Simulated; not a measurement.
**Molecular dynamics of C$_{2}$H$_{7}$NS$_{2}$**

The input (input.yaml):

```yaml
crystal:
  periodic: [false, false, false]
  atoms:
    - { symbol: C, position_ang: [-1.428435, -0.259885, 0.406327] }
    - { symbol: "N", position_ang: [0.027378, -0.392478, 0.823917] }
    - { symbol: C, position_ang: [0.95181, 0.076867, -0.302313] }
    - { symbol: S, position_ang: [0.913905, -1.148008, -1.678477] }
    - { symbol: S, position_ang: [0.620294, 1.748123, -1.057501] }
    - { symbol: H, position_ang: [-1.679108, 0.759786, 0.027524] }
    - { symbol: H, position_ang: [-1.618799, -0.98908, -0.407075] }
    - { symbol: H, position_ang: [-2.06973, -0.503117, 1.2764] }
    - { symbol: H, position_ang: [0.153503, 0.340982, 1.596264] }
    - { symbol: H, position_ang: [1.964407, 0.103566, 0.170412] }
    - { symbol: H, position_ang: [1.078567, -2.212441, -0.829376] }
    - { symbol: H, position_ang: [1.163208, 2.420484, 0.007997] }
magnetization:
  spin_polarized: true
basis:
  gaussian: { orbitals: STO-3G }
hamiltonian:
  xc: pbe
md:
  timestep: 1.0
  n_steps: 223
  ensemble: nve
  temperature: 3000.0
  initial_velocities: maxwell_boltzmann
  seed: 241413
```

Run as:

```bash
$ dft run input.yaml --threads 1 --pin off --max-ram 2048MiB --backend cpu --events-out ev --progress --plain --runs-dir out
```

It starts from a relaxed structure.

Output, in part (one step line in 8, the closing report, with atoms numbered from 0):

```
md step     0: t =     0.00 fs  T =  3000.0 K  F+E_penalty+E_count = -25047.86430966 eV  E_kin = 3.877800 eV  conserved = -25043.98650969 eV  (24 SCF iters)
md step     8: t =     8.00 fs  T =  1634.9 K  F+E_penalty+E_count = -25046.04865399 eV  E_kin = 2.113246 eV  conserved = -25043.93540789 eV  (25 SCF iters)
md step    16: t =    16.00 fs  T =  1466.6 K  F+E_penalty+E_count = -25045.85752471 eV  E_kin = 1.895716 eV  conserved = -25043.96180852 eV  (25 SCF iters)
md step    24: t =    24.00 fs  T =  1004.1 K  F+E_penalty+E_count = -25045.26016335 eV  E_kin = 1.297876 eV  conserved = -25043.96228726 eV  (28 SCF iters)
md step    32: t =    32.00 fs  T =  1127.3 K  F+E_penalty+E_count = -25045.40813621 eV  E_kin = 1.457129 eV  conserved = -25043.95100712 eV  (29 SCF iters)
md step    40: t =    40.00 fs  T =  2103.5 K  F+E_penalty+E_count = -25046.67956542 eV  E_kin = 2.718980 eV  conserved = -25043.96058581 eV  (25 SCF iters)
md step    48: t =    48.00 fs  T =  2279.3 K  F+E_penalty+E_count = -25046.91655577 eV  E_kin = 2.946267 eV  conserved = -25043.97028902 eV  (25 SCF iters)
md step    56: t =    56.00 fs  T =  1780.7 K  F+E_penalty+E_count = -25046.23874402 eV  E_kin = 2.301733 eV  conserved = -25043.93701146 eV  (27 SCF iters)
md step    64: t =    64.00 fs  T =  1866.1 K  F+E_penalty+E_count = -25046.38088286 eV  E_kin = 2.412146 eV  conserved = -25043.96873688 eV  (28 SCF iters)
md step    72: t =    72.00 fs  T =  1576.4 K  F+E_penalty+E_count = -25045.99131519 eV  E_kin = 2.037669 eV  conserved = -25043.95364601 eV  (28 SCF iters)
md step    80: t =    80.00 fs  T =  1204.9 K  F+E_penalty+E_count = -25045.52281858 eV  E_kin = 1.557410 eV  conserved = -25043.96540880 eV  (29 SCF iters)
md step    88: t =    88.00 fs  T =  1221.1 K  F+E_penalty+E_count = -25045.53311329 eV  E_kin = 1.578421 eV  conserved = -25043.95469226 eV  (29 SCF iters)
md step    96: t =    96.00 fs  T =  1129.9 K  F+E_penalty+E_count = -25045.39717386 eV  E_kin = 1.460541 eV  conserved = -25043.93663312 eV  (28 SCF iters)
md step   104: t =   104.00 fs  T =  1490.0 K  F+E_penalty+E_count = -25045.90116796 eV  E_kin = 1.926024 eV  conserved = -25043.97514399 eV  (28 SCF iters)
md step   112: t =   112.00 fs  T =  1825.1 K  F+E_penalty+E_count = -25046.30649236 eV  E_kin = 2.359080 eV  conserved = -25043.94741190 eV  (26 SCF iters)
md step   120: t =   120.00 fs  T =  1607.5 K  F+E_penalty+E_count = -25046.02752280 eV  E_kin = 2.077814 eV  conserved = -25043.94970889 eV  (26 SCF iters)
md step   128: t =   128.00 fs  T =  2039.2 K  F+E_penalty+E_count = -25046.59265512 eV  E_kin = 2.635885 eV  conserved = -25043.95677047 eV  (26 SCF iters)
md step   136: t =   136.00 fs  T =  1900.9 K  F+E_penalty+E_count = -25046.41651991 eV  E_kin = 2.457156 eV  conserved = -25043.95936394 eV  (27 SCF iters)
md step   144: t =   144.00 fs  T =  1671.4 K  F+E_penalty+E_count = -25046.09730078 eV  E_kin = 2.160491 eV  conserved = -25043.93680981 eV  (26 SCF iters)
md step   152: t =   152.00 fs  T =  1460.1 K  F+E_penalty+E_count = -25045.84837895 eV  E_kin = 1.887328 eV  conserved = -25043.96105092 eV  (27 SCF iters)
md step   160: t =   160.00 fs  T =  1551.0 K  F+E_penalty+E_count = -25045.96233410 eV  E_kin = 2.004798 eV  conserved = -25043.95753585 eV  (25 SCF iters)
md step   168: t =   168.00 fs  T =  1929.4 K  F+E_penalty+E_count = -25046.44442759 eV  E_kin = 2.493961 eV  conserved = -25043.95046697 eV  (27 SCF iters)
md step   176: t =   176.00 fs  T =  1882.7 K  F+E_penalty+E_count = -25046.39407104 eV  E_kin = 2.433564 eV  conserved = -25043.96050656 eV  (28 SCF iters)
md step   184: t =   184.00 fs  T =  2008.5 K  F+E_penalty+E_count = -25046.56966114 eV  E_kin = 2.596169 eV  conserved = -25043.97349173 eV  (27 SCF iters)
md step   192: t =   192.00 fs  T =  1678.7 K  F+E_penalty+E_count = -25046.11780858 eV  E_kin = 2.169886 eV  conserved = -25043.94792269 eV  (28 SCF iters)
md step   200: t =   200.00 fs  T =  1397.8 K  F+E_penalty+E_count = -25045.76963032 eV  E_kin = 1.806850 eV  conserved = -25043.96278015 eV  (29 SCF iters)
md step   208: t =   208.00 fs  T =  1577.4 K  F+E_penalty+E_count = -25046.00145014 eV  E_kin = 2.038909 eV  conserved = -25043.96254070 eV  (28 SCF iters)
md step   216: t =   216.00 fs  T =  1547.0 K  F+E_penalty+E_count = -25045.94854587 eV  E_kin = 1.999651 eV  conserved = -25043.94889503 eV  (28 SCF iters)
md step   223: t =   223.00 fs  T =  1613.1 K  F+E_penalty+E_count = -25046.05433887 eV  E_kin = 2.085127 eV  conserved = -25043.96921184 eV  (27 SCF iters)
Total energy: -25046.05436185 eV, -920.4255209727 hartree
Atom 0 at    -1.793135     0.206016     0.655381 Å, force     0.005990     0.588243     0.478274 eV/Å
Atom 1 at    -0.312334    -0.116313     0.626511 Å, force    -0.423202    -0.642867     2.087703 eV/Å
Atom 2 at     0.738111     0.036168    -0.474430 Å, force     1.901362     2.508399     2.865212 eV/Å
Atom 3 at     1.259216    -1.518236    -1.438877 Å, force    -0.894819     1.402015     0.439211 eV/Å
Atom 4 at     0.725165     1.786605    -1.260740 Å, force    -0.782331    -1.335414    -0.576843 eV/Å
Atom 5 at    -2.401612    -0.104150    -0.205740 Å, force    -0.098877    -0.542743    -0.111387 eV/Å
Atom 6 at    -2.212528    -0.103099     1.663870 Å, force     0.297153    -1.029659    -1.028165 eV/Å
Atom 7 at    -1.929913     1.282527     0.801042 Å, force    -0.159585     1.230576    -0.799226 eV/Å
Atom 8 at    -0.095403     0.464516     1.539183 Å, force     1.169537    -0.940542    -1.750665 eV/Å
Atom 9 at     1.589016     0.389366     0.250452 Å, force    -0.518165    -1.973658    -1.118481 eV/Å
Atom 10 at     1.949921    -1.948508    -0.346876 Å, force     0.160927    -0.259397     0.149359 eV/Å
Atom 11 at    -0.613099     1.586781    -1.189915 Å, force    -0.657991     0.995046    -0.634992 eV/Å
Dipole moment:    -0.092466     0.130974     0.280366 e Å
```

All steps were run. The conserved energy stayed within 4.5 meV per atom of its start (net change 1.4 meV per atom), so there is no drift, though single steps change it by up to 30 meV in the whole system, a sign of fast motions only just resolved. The temperature averaged 0.57 of the 3000 K drawn at the start: a run that starts near a minimum puts about half its kinetic energy into the potential. A run of 0.22 ps of so small a system gives no equilibrium averages. Limits of this set-up: minimal basis.

The same pairs are bonded in the first frame and the last. Pairs count as bonded within 1.25 times the sum of covalent radii (0.12 Å more for H–H).

Last frame:

```xyz
12
Properties=species:S:1:pos:R:3
C -1.793 0.206 0.655
N -0.312 -0.116 0.626
C 0.738 0.036 -0.474
S 1.259 -1.518 -1.439
S 0.725 1.787 -1.261
H -2.402 -0.104 -0.206
H -2.212 -0.103 1.664
H -1.930 1.282 0.801
H -0.095 0.465 1.539
H 1.589 0.389 0.251
H 1.950 -1.948 -0.347
H -0.613 1.587 -1.190
```

Time of the run: 10 min on 1 thread of Intel(R) Xeon(R) Platinum 8488C (Sapphire Rapids), on a shared host, peak memory 0.14 GiB.
